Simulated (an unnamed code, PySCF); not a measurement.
Pulling on the Li1–F2 bond in LiF (multiplicity 1 held). Energies count from the point at 1.562 Å.


R- and RO- levels are restricted; in cc, def2 and unpolarised 6-31G sets they are followed outwards from rest. U- levels take the lowest unrestricted solution at each point, which mixes spins at long bonds. Left out are points that failed, MP2 points that dive below the minimum, coupled-cluster points behind a jump of the amplitudes or a sharp parting from full CI or MRCI, small-basis points behind a change of solution, and semi-empirical points at long bonds. Curves can end on different states.

Correlated levels freeze the cores. Rows in 6-31G* carry no dispersion term and start afresh at each structure (6-31G* with six Cartesian d functions). MP2/6-31G* freezes PySCF's default core, which is smaller on s-block atoms.

The values were computed with the unnamed code (Gaussian basis) for Hartree–Fock, density functionals and correlated methods; PySCF for 6-31G* rows. Values without a source in brackets are computed.

Energies in kcal/mol.

```tsv
R (Å)	U-B3LYP/aug-cc-pVTZ	R-wB97X-V/aug-cc-pVTZ	U-wB97X-V/aug-cc-pVTZ	R-MP2/6-31G*	R-CCSD/aug-cc-pVTZ	R-CCSD(T)/aug-cc-pVTZ
1.249	34.0	35.3	35.3	41.0	36.9	37.4
1.405	6.6	7.2	7.2	7.7	7.7	8.0
1.562	0.0	0.0	0.0	0.0	0.0	0.0
1.718	2.9	2.6	2.6	3.8	2.3	2.1
1.874	10.0	9.4	9.4	12.4	9.1	8.6
2.108	23.2	22.5	22.5	28.3	22.2	21.4
2.342	36.4	35.7	35.7	44.8	35.5	34.5
2.733	55.8	55.4	55.4	70.5	55.4	54.1
3.123	71.5	71.4	71.4	92.4	71.5	70.2
3.592	85.8	86.6	86.6	112.9	86.7	85.4
4.216	97.2	101.6	101.6	132.1	101.7	100.5
4.997	104.7	115.0	115.0	147.9	114.9	113.8
6.247	110.6	128.9	126.3	left out	128.8	127.8
```

Doubts at one or more of the structures used: a spin-contaminated determinant (U-B3LYP/aug-cc-pVTZ, U-wB97X-V/aug-cc-pVTZ); a restricted determinant that unrestricted orbitals would lower (R-wB97X-V/aug-cc-pVTZ, R-MP2/6-31G*, R-CCSD/aug-cc-pVTZ, R-CCSD(T)/aug-cc-pVTZ).

The unnamed code is a program for electronic structure.
